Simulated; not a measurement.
Ideal-gas functions of `C[NH][AlH2]` at 500 K and 1 bar, from a frequency run at PBE0-D4/def2-TZVP.

Molar mass 59.05 g/mol, point group Cs (symmetry number 1), electronic degeneracy 1, moments of inertia 13.951, 98.813, 109.606 u Å². Harmonic wavenumbers (cm⁻¹, unscaled): 179, 218, 268, 537, 566, 594, 712, 783, 1083, 1141, 1157, 1398, 1457, 1486, 1514, 1929, 1936, 3008, 3054, 3105, 3600.

Use S(trans) = R[1.5 ln M + 2.5 ln T − 1.1517]; rotational temperatures θ = 24.2544 K / I; S(rot) = R[ln(√π/σ · √(T³/θAθBθC)) + 1.5]; for each mode x = 1.438777 ν̃/T, S = R[x/(eˣ − 1) − ln(1 − e⁻ˣ)] and H = RT x/(eˣ − 1); 1 cm⁻¹ = 0.0119627 kJ/mol; R = 8.31446 J/(mol·K).

Task: By hand: the entropy, in J/(mol·K).

Result: Translation 170.5. Rotation: θ = 1.7385, 0.2455, 0.2213 K, giving 104.5. Vibration, mode by mode: 13.92, 12.33, 10.68, 5.48, 5.12, 4.80, 3.67, 3.12, 1.58, 1.38, 1.33, 0.76, 0.66, 0.62, 0.58, 0.21, 0.21, 0.01, 0.01, 0.01, 0.00, in all 66.5. Electronic 0.0. Sum 341.5 J/(mol·K).

Task: By hand: H − E and G − E in kJ/mol, counted from the electronic energy.

Result: Zero-point energy ½ × 29725 × 0.0119627 = 177.8; thermal vibration 19.2; translation, rotation and pV give 4 RT = 16.6. H − E = 213.6 kJ/mol, and G − E = 213.6 − 500 × 341.5/1000 = 42.9 kJ/mol.

Vibration gives 19 % of the entropy.

Wall times of runs on this molecule (9 atoms): PBE0-D4/def2-TZVP relaxation, 17 s; PBE0-D4/def2-TZVP vibrational analysis, 86 s. They ran on 2 threads (processor not recorded). The program was a development build.
